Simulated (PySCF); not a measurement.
## How exact exchange moves a shielding

Molecule: 2-methylaziridine (C[C@@H]1CN1, C₃H₇N).

Geometry (Å), atoms numbered from 1 in this order:
```xyz
11

C     1.2806    0.1938   -0.1831
C    -0.0731   -0.4226   -0.3999
C    -1.3021    0.2944    0.0034
N    -0.8630   -0.8908    0.7275
H     1.2698    0.8772    0.6817
H     1.6018    0.7720   -1.0637
H     2.0430   -0.5790    0.0054
H    -0.1353   -1.0842   -1.2740
H    -2.2280    0.1826   -0.5712
H    -1.1786    1.2796    0.4699
H    -0.4150   -0.6229    1.6039
```

GIAO shieldings (ppm, equivalent atoms averaged) in PySCF 2.14.0 with density-fitted response routines on the PBE0-D3(BJ)/def2-SVP geometry, basis pcSseg-2, gas phase, non-relativistic:

```tsv
functional	exact exchange (%)	σ(C2)	σ(C3)	σ(N4)
BLYP	0	145.3	145.6	216.6
BP86	0	150.1	150.0	221.6
PBE	0	150.3	150.2	221.8
B3LYP	20	151.1	151.0	224.9
PBE0	25	157.0	156.4	231.2
BHandHLYP	50	158.5	158.0	235.6
HF	100	169.6	168.4	251.6
```

(1) Fit each shielding as a line in the percentage of exact exchange.

(2) What does the line predict for mPW1PW91 (25 %), and what does the run give?

## Answers

(1) σ(C2) = 148.7 + 0.21 x (rms 2.0 ppm); σ(C3) = 148.7 + 0.20 x (rms 1.9 ppm); σ(N4) = 220.2 + 0.32 x (rms 2.1 ppm). The functionals also differ in their semilocal parts, which the line can't hold; Hartree–Fock has no correlation at all.

(2) σ(C2): 153.9 predicted, 156.1 computed; σ(C3): 153.7 predicted, 155.7 computed; σ(N4): 228.2 predicted, 230.5 computed ppm.

Wall times with 11 atoms in the input: HF/pcSseg-2 NMR shielding, 11 s; PBE0/pcSseg-2 NMR shielding, 19 s; B3LYP/pcSseg-2 NMR shielding, 19 s; mPW1PW91/pcSseg-2 NMR shielding, 19 s; BHandHLYP/pcSseg-2 NMR shielding, 19 s; BP86/pcSseg-2 NMR shielding, 30 s; BLYP/pcSseg-2 NMR shielding, 30 s. They ran on one thread (processor not recorded). The times give a sense of scale, and aren't a controlled comparison.
